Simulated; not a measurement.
A geometry relaxed with B3LYP-D3(BJ)/def2-TZVP, charge 0, multiplicity 1 (the closed-shell singlet, an excited state; this molecule's ground state is a triplet):

```xyz
2

S      0.9528     0.0000     0.0000
S     -0.9528     0.0000     0.0000
```

Problem. Write the SMILES and the bond lengths and angles.

Solution. `S=S`
Bonds (Å): S1–S2 1.906.
